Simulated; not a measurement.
Program: an electronic-structure code.

Input:

```yaml
crystal:
  periodic: [false, false, false]
  atoms:
    - { symbol: F, position_ang: [-1.646417, -0.109491, 0.839799] }
    - { symbol: Si, position_ang: [-0.704157, -0.163912, -0.469127] }
    - { symbol: S, position_ang: [0.918099, 1.221821, -0.37087] }
    - { symbol: H, position_ang: [-0.183352, -1.560643, -0.564229] }
    - { symbol: H, position_ang: [1.665627, 0.538525, 0.523028] }
magnetization:
  spin_polarized: true
  initial_magnetization: 2
basis:
  gaussian: { orbitals: "6-31G*" }
hamiltonian:
  xc: pbe0
neb:
  order_check: false
  images: 9
  f_tol: 0.05
  max_iterations: 8
  optimiser: fire
  climbing: immediate
  final_atoms:
    - { symbol: F, position_ang: [-1.5402049, 0.15899551, 0.52527844] }
    - { symbol: Si, position_ang: [-0.07056856, -0.05295204, -0.08925824] }
    - { symbol: S, position_ang: [1.49929944, 0.56180788, 1.17789725] }
    - { symbol: H, position_ang: [0.12367451, -1.50523977, -0.33054555] }
    - { symbol: H, position_ang: [0.03759951, 0.76368842, -1.3247709] }
  initial_path:
    images:
      - { positions_ang: [[-1.646417, -0.109491, 0.839799], [-0.704157, -0.163912, -0.469127], [0.918099, 1.221821, -0.37087], [-0.183352, -1.560643, -0.564229], [1.665627, 0.538525, 0.523028]] }
      - { positions_ang: [[-1.51360622, -0.1129248, 0.8898687], [-0.64947546, -0.15055322, -0.45555807], [1.05810983, 1.06690315, -0.35510544], [-0.2328792, -1.54963152, -0.63252852], [1.38765106, 0.6725064, 0.51192433]] }
      - { positions_ang: [[-1.38079545, -0.1163586, 0.9399384], [-0.59479392, -0.13719444, -0.44198913], [1.19812065, 0.91198529, -0.33934089], [-0.28240641, -1.53862004, -0.70082804], [1.10967512, 0.80648779, 0.50082066]] }
      - { positions_ang: [[-1.24798467, -0.11979241, 0.99000811], [-0.54011238, -0.12383566, -0.4284202], [1.33813148, 0.75706744, -0.32357633], [-0.33193361, -1.52760856, -0.76912757], [0.83169918, 0.94046919, 0.48971699]] }
      - { positions_ang: [[-1.1151739, -0.12322621, 1.04007781], [-0.48543084, -0.11047687, -0.41485127], [1.47814231, 0.60214958, -0.30781177], [-0.38146082, -1.51659708, -0.83742709], [0.55372324, 1.07445058, 0.47861332]] }
      - { positions_ang: [[-0.98236312, -0.12666001, 1.09014751], [-0.4307493, -0.09711809, -0.40128233], [1.61815314, 0.44723173, -0.29204722], [-0.43098802, -1.5055856, -0.90572661], [0.2757473, 1.20843198, 0.46750965]] }
      - { positions_ang: [[-1.09393148, -0.06952891, 0.9771737], [-0.35871315, -0.08828488, -0.33887751], [1.5943824, 0.47014696, 0.00194167], [-0.32005551, -1.50551644, -0.7906904], [0.22811775, 1.11948326, 0.10905354]] }
      - { positions_ang: [[-1.20549984, -0.0123978, 0.86419988], [-0.286677, -0.07945167, -0.27647269], [1.57061166, 0.49306219, 0.29593057], [-0.20912301, -1.50544727, -0.67565419], [0.18048819, 1.03053455, -0.24940257]] }
      - { positions_ang: [[-1.31706819, 0.0447333, 0.75122607], [-0.21464086, -0.07061846, -0.21406787], [1.54684092, 0.51597742, 0.58991946], [-0.0981905, -1.5053781, -0.56061797], [0.13285863, 0.94158584, -0.60785868]] }
      - { positions_ang: [[-1.42863655, 0.1018644, 0.63825225], [-0.14260471, -0.06178525, -0.15166305], [1.52307018, 0.53889265, 0.88390835], [0.01274201, -1.50530894, -0.44558176], [0.08522907, 0.85263713, -0.96631479]] }
      - { positions_ang: [[-1.5402049, 0.15899551, 0.52527844], [-0.07056856, -0.05295204, -0.08925824], [1.49929944, 0.56180788, 1.17789725], [0.12367451, -1.50523977, -0.33054555], [0.03759951, 0.76368842, -1.3247709]] }
```

Command:

```bash
$ dft run input.yaml --threads 1 --pin off --max-ram 2048MiB --backend cpu --events-out ev --progress --plain --runs-dir out
```

Task: Does this input run?

Result: The input was rejected before any iteration.

```
Error: a molecule whose nuclei and cores have a total charge of 41 cannot have a net charge of 0 together with 2 unpaired electrons
```

Run time: the PBE0/6-31G* path search behind this (5 atoms in its input) lasted 0.03 s of wall time on one thread of Arm Neoverse V1. The host was shared, and the program was a development build.
